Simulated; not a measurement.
Input (B3LYP-D3(BJ)/def2-TZVP):

Input:
```yaml
crystal:
  periodic: [false, false, false]
  atoms:
    - {symbol: C, position_ang: [0.00313871, 0.00322016, 0.46466816]}
    - {symbol: C, position_ang: [0.00177110, 1.41418985, -0.05949539]}
    - {symbol: H, position_ang: [-0.00580762, 1.46685517, -1.19524775]}
    - {symbol: H, position_ang: [-0.87855294, 1.98317546, 0.26908926]}
    - {symbol: H, position_ang: [0.88819067, 1.98046155, 0.25717418]}
    - {symbol: C, position_ang: [1.22363514, -0.70949310, -0.05303159]}
    - {symbol: H, position_ang: [1.26834455, -0.74770811, -1.18850734]}
    - {symbol: H, position_ang: [2.15786680, -0.22632205, 0.26389091]}
    - {symbol: H, position_ang: [1.27221630, -1.75500801, 0.28046707]}
    - {symbol: C, position_ang: [-1.22641294, -0.70572957, -0.03650824]}
    - {symbol: H, position_ang: [-1.28655024, -0.74378352, -1.17127689]}
    - {symbol: H, position_ang: [-1.27370326, -1.75109721, 0.29763699]}
    - {symbol: H, position_ang: [-2.15479637, -0.21969735, 0.29297591]}
basis:
  gaussian:
    orbitals: def2-TZVP
hamiltonian:
  xc: b3lyp
  dispersion: d3bj
total_charge: -1
phonons: {temperatures: {t_min: 298.15, t_max: 298.15, t_step: 100}}
```

Output:

```
WARN dft: RAYON_NUM_THREADS=4 ignored (pool sized by the plan → 4); use --threads N
Functional definition: B3LYP
integrals: 0.08 GiB planned
1116 factors; their error is unknown
mean field: 0.82 GiB planned
mean field evaluation 1: about -4286.4426 eV, gradient 5.8e1 eV
mean field evaluation 2: about -4256.4518 eV, gradient 1.1e2 eV
mean field evaluation 4: about -4295.1283 eV, gradient 5.7e0 eV
mean field evaluation 8: about -4295.2015 eV, gradient 5.5e-2 eV
mean field evaluation 16: about -4295.1734 eV, gradient 1.0e-4 eV
mean field -4295.17343647 eV, -157.8447124172 hartree, gradient 9.2e-6 eV, S^2 0.000000; 0 other end points of the search recorded, 0 dependent functions left out
the calculation of the forces begins
reference -4295.17372938 eV, -157.8447231815 hartree; 17, 17 occupied and 161, 161 virtual orbitals, 1116 factors
these checks for a lower state are left out or cut short: stability, starts, cluster_reference, orbital_swaps, neighbouring_geometries, increment
integrals: 0.08 GiB planned
1116 factors; their error is unknown
mean field: 0.82 GiB planned
mean field -4295.17330836 eV, -157.8447077093 hartree, gradient 2.1e-6 eV, S^2 0.000000; 0 other end points of the search recorded, 0 dependent functions left out
the calculation of the forces begins
reference -4295.17360128 eV, -157.8447184738 hartree; 17, 17 occupied and 161, 161 virtual orbitals, 1116 factors
these checks for a lower state are left out or cut short: stability, starts, cluster_reference, orbital_swaps, neighbouring_geometries, increment
integrals: 0.08 GiB planned
1116 factors; their error is unknown
mean field: 0.82 GiB planned
mean field evaluation 32: about -4295.1733 eV, gradient 8.9e-3 eV
mean field -4295.17330767 eV, -157.8447076838 hartree, gradient 2.2e-6 eV, S^2 0.000000; 0 other end points of the search recorded, 0 dependent functions left out
the calculation of the forces begins
reference -4295.17360057 eV, -157.8447184478 hartree; 17, 17 occupied and 161, 161 virtual orbitals, 1116 factors
these checks for a lower state are left out or cut short: stability, starts, cluster_reference, orbital_swaps, neighbouring_geometries, increment
integrals: 0.08 GiB planned
1116 factors; their error is unknown
mean field: 0.82 GiB planned
mean field -4295.17334723 eV, -157.8447091376 hartree, gradient 2.2e-6 eV, S^2 0.000000; 0 other end points of the search recorded, 0 dependent functions left out
the calculation of the forces begins
reference -4295.17363997 eV, -157.8447198957 hartree; 17, 17 occupied and 161, 161 virtual orbitals, 1116 factors
these checks for a lower state are left out or cut short: stability, starts, cluster_reference, orbital_swaps, neighbouring_geometries, increment
integrals: 0.08 GiB planned
1116 factors; their error is unknown
mean field: 0.82 GiB planned
mean field -4295.17333216 eV, -157.8447085840 hartree, gradient 2.2e-6 eV, S^2 0.000000; 0 other end points of the search recorded, 0 dependent functions left out
the calculation of the forces begins
reference -4295.17362524 eV, -157.8447193544 hartree; 17, 17 occupied and 161, 161 virtual orbitals, 1116 factors
these checks for a lower state are left out or cut short: stability, starts, cluster_reference, orbital_swaps, neighbouring_geometries, increment
integrals: 0.08 GiB planned
1116 factors; their error is unknown
mean field: 0.82 GiB planned
mean field -4295.17326980 eV, -157.8447062923 hartree, gradient 2.2e-6 eV, S^2 0.000000; 0 other end points of the search recorded, 0 dependent functions left out
the calculation of the forces begins
reference -4295.17356272 eV, -157.8447170568 hartree; 17, 17 occupied and 161, 161 virtual orbitals, 1116 factors
these checks for a lower state are left out or cut short: stability, starts, cluster_reference, orbital_swaps, neighbouring_geometries, increment
[...]
mean field evaluation 224: about -4295.1733 eV, gradient 2.2e-6 eV
mean field -4295.17334471 eV, -157.8447090452 hartree, gradient 2.2e-6 eV, S^2 0.000000; 0 other end points of the search recorded, 0 dependent functions left out
the calculation of the forces begins
reference -4295.17363768 eV, -157.8447198114 hartree; 17, 17 occupied and 161, 161 virtual orbitals, 1116 factors
these checks for a lower state are left out or cut short: stability, starts, cluster_reference, orbital_swaps, neighbouring_geometries, increment
integrals: 0.08 GiB planned
1116 factors; their error is unknown
mean field: 0.82 GiB planned
mean field -4295.17324625 eV, -157.8447054267 hartree, gradient 2.1e-6 eV, S^2 0.000000; 0 other end points of the search recorded, 0 dependent functions left out
the calculation of the forces begins
reference -4295.17353910 eV, -157.8447161889 hartree; 17, 17 occupied and 161, 161 virtual orbitals, 1116 factors
these checks for a lower state are left out or cut short: stability, starts, cluster_reference, orbital_swaps, neighbouring_geometries, increment
integrals: 0.08 GiB planned
1116 factors; their error is unknown
mean field: 0.82 GiB planned
mean field -4295.17329554 eV, -157.8447072381 hartree, gradient 2.2e-6 eV, S^2 0.000000; 0 other end points of the search recorded, 0 dependent functions left out
the calculation of the forces begins
reference -4295.17358854 eV, -157.8447180056 hartree; 17, 17 occupied and 161, 161 virtual orbitals, 1116 factors
these checks for a lower state are left out or cut short: stability, starts, cluster_reference, orbital_swaps, neighbouring_geometries, increment
integrals: 0.08 GiB planned
1116 factors; their error is unknown
mean field: 0.82 GiB planned
mean field -4295.17329615 eV, -157.8447072605 hartree, gradient 2.1e-6 eV, S^2 0.000000; 0 other end points of the search recorded, 0 dependent functions left out
the calculation of the forces begins
reference -4295.17358897 eV, -157.8447180215 hartree; 17, 17 occupied and 161, 161 virtual orbitals, 1116 factors
these checks for a lower state are left out or cut short: stability, starts, cluster_reference, orbital_swaps, neighbouring_geometries, increment
integrals: 0.08 GiB planned
1116 factors; their error is unknown
mean field: 0.82 GiB planned
mean field -4295.17345566 eV, -157.8447131223 hartree, gradient 2.2e-6 eV, S^2 0.000000; 0 other end points of the search recorded, 0 dependent functions left out
the calculation of the forces begins
reference -4295.17374858 eV, -157.8447238869 hartree; 17, 17 occupied and 161, 161 virtual orbitals, 1116 factors
these checks for a lower state are left out or cut short: stability, starts, cluster_reference, orbital_swaps, neighbouring_geometries, increment
integrals: 0.08 GiB planned
1116 factors; their error is unknown
mean field: 0.82 GiB planned
mean field evaluation 256: about -4295.2000 eV, gradient 5.7e-1 eV
mean field -4295.17338829 eV, -157.8447106467 hartree, gradient 2.2e-6 eV, S^2 0.000000; 0 other end points of the search recorded, 0 dependent functions left out
the calculation of the forces begins
reference -4295.17368120 eV, -157.8447214107 hartree; 17, 17 occupied and 161, 161 virtual orbitals, 1116 factors
these checks for a lower state are left out or cut short: stability, starts, cluster_reference, orbital_swaps, neighbouring_geometries, increment
integrals: 0.08 GiB planned
1116 factors; their error is unknown
mean field: 0.82 GiB planned
mean field -4295.17338442 eV, -157.8447105044 hartree, gradient 2.1e-6 eV, S^2 0.000000; 0 other end points of the search recorded, 0 dependent functions left out
the calculation of the forces begins
reference -4295.17367731 eV, -157.8447212678 hartree; 17, 17 occupied and 161, 161 virtual orbitals, 1116 factors
these checks for a lower state are left out or cut short: stability, starts, cluster_reference, orbital_swaps, neighbouring_geometries, increment
integrals: 0.08 GiB planned
1116 factors; their error is unknown
mean field: 0.82 GiB planned
mean field -4295.17340501 eV, -157.8447112608 hartree, gradient 2.2e-6 eV, S^2 0.000000; 0 other end points of the search recorded, 0 dependent functions left out
the calculation of the forces begins
reference -4295.17369794 eV, -157.8447220260 hartree; 17, 17 occupied and 161, 161 virtual orbitals, 1116 factors
these checks for a lower state are left out or cut short: stability, starts, cluster_reference, orbital_swaps, neighbouring_geometries, increment
integrals: 0.08 GiB planned
1116 factors; their error is unknown
mean field: 0.82 GiB planned
mean field -4295.17339786 eV, -157.8447109983 hartree, gradient 2.1e-6 eV, S^2 0.000000; 0 other end points of the search recorded, 0 dependent functions left out
the calculation of the forces begins
reference -4295.17369077 eV, -157.8447217626 hartree; 17, 17 occupied and 161, 161 virtual orbitals, 1116 factors
these checks for a lower state are left out or cut short: stability, starts, cluster_reference, orbital_swaps, neighbouring_geometries, increment
integrals: 0.08 GiB planned
1116 factors; their error is unknown
mean field: 0.82 GiB planned
mean field evaluation 288: about -4295.1733 eV, gradient 3.9e-4 eV
mean field -4295.17333154 eV, -157.8447085610 hartree, gradient 2.2e-6 eV, S^2 0.000000; 0 other end points of the search recorded, 0 dependent functions left out
the calculation of the forces begins
reference -4295.17362445 eV, -157.8447193252 hartree; 17, 17 occupied and 161, 161 virtual orbitals, 1116 factors
these checks for a lower state are left out or cut short: stability, starts, cluster_reference, orbital_swaps, neighbouring_geometries, increment
integrals: 0.08 GiB planned
1116 factors; their error is unknown
mean field: 0.82 GiB planned
mean field -4295.17339440 eV, -157.8447108710 hartree, gradient 2.2e-6 eV, S^2 0.000000; 0 other end points of the search recorded, 0 dependent functions left out
the calculation of the forces begins
reference -4295.17368729 eV, -157.8447216346 hartree; 17, 17 occupied and 161, 161 virtual orbitals, 1116 factors
these checks for a lower state are left out or cut short: stability, starts, cluster_reference, orbital_swaps, neighbouring_geometries, increment
integrals: 0.08 GiB planned
1116 factors; their error is unknown
mean field: 0.82 GiB planned
mean field -4295.17341698 eV, -157.8447117009 hartree, gradient 2.2e-6 eV, S^2 0.000000; 0 other end points of the search recorded, 0 dependent functions left out
the calculation of the forces begins
reference -4295.17370991 eV, -157.8447224659 hartree; 17, 17 occupied and 161, 161 virtual orbitals, 1116 factors
these checks for a lower state are left out or cut short: stability, starts, cluster_reference, orbital_swaps, neighbouring_geometries, increment
integrals: 0.08 GiB planned
1116 factors; their error is unknown
mean field: 0.82 GiB planned
mean field -4295.17342052 eV, -157.8447118310 hartree, gradient 2.2e-6 eV, S^2 0.000000; 0 other end points of the search recorded, 0 dependent functions left out
the calculation of the forces begins
reference -4295.17371344 eV, -157.8447225954 hartree; 17, 17 occupied and 161, 161 virtual orbitals, 1116 factors
these checks for a lower state are left out or cut short: stability, starts, cluster_reference, orbital_swaps, neighbouring_geometries, increment
integrals: 0.08 GiB planned
1116 factors; their error is unknown
mean field: 0.82 GiB planned
mean field -4295.17340988 eV, -157.8447114401 hartree, gradient 2.2e-6 eV, S^2 0.000000; 0 other end points of the search recorded, 0 dependent functions left out
the calculation of the forces begins
reference -4295.17370279 eV, -157.8447222042 hartree; 17, 17 occupied and 161, 161 virtual orbitals, 1116 factors
Total energy: -4295.56705129 eV, -157.8591774951 hartree
Atom 0 at     0.003139     0.003220     0.464668 Å, force     0.000207    -0.000118     0.000156 eV/Å
Atom 1 at     0.001771     1.414190    -0.059495 Å, force    -0.000064    -0.001010    -0.000166 eV/Å
Atom 2 at    -0.005808     1.466855    -1.195248 Å, force    -0.000169    -0.000037    -0.000050 eV/Å
Atom 3 at    -0.878553     1.983175     0.269089 Å, force     0.000200     0.000433     0.000080 eV/Å
Atom 4 at     0.888191     1.980462     0.257174 Å, force    -0.000225     0.000379     0.000097 eV/Å
Atom 5 at     1.223635    -0.709493    -0.053032 Å, force    -0.000755     0.000433    -0.000382 eV/Å
Atom 6 at     1.268345    -0.747708    -1.188507 Å, force     0.000241    -0.000139     0.000112 eV/Å
Atom 7 at     2.157867    -0.226322     0.263891 Å, force     0.000135    -0.000330     0.000101 eV/Å
Atom 8 at     1.272216    -1.755008     0.280467 Å, force     0.000355     0.000048     0.000097 eV/Å
Atom 9 at    -1.226413    -0.705730    -0.036508 Å, force     0.000842     0.000555    -0.000183 eV/Å
Atom 10 at    -1.286550    -0.743784    -1.171277 Å, force    -0.000053     0.000164    -0.000052 eV/Å
Atom 11 at    -1.273703    -1.751097     0.297637 Å, force    -0.000439     0.000008     0.000101 eV/Å
Atom 12 at    -2.154796    -0.219697     0.292976 Å, force    -0.000275    -0.000387     0.000089 eV/Å
Dipole moment:    -0.000521    -0.000533    -0.077050 e Å
Vibrations: 300.73 300.90 310.94 375.08 375.18 375.67 782.70 942.15 965.87 965.99 1022.66 1022.77 1087.74 1210.90 1210.92 1353.03 1353.18 1380.18 1452.33 1452.36 1460.95 1465.17 1465.30 1469.05 2509.21 2509.32 2600.64 2955.52 2955.53 2959.50 2988.69 2992.75 2992.76 cm⁻¹, zero-point energy 3.072680 eV
```
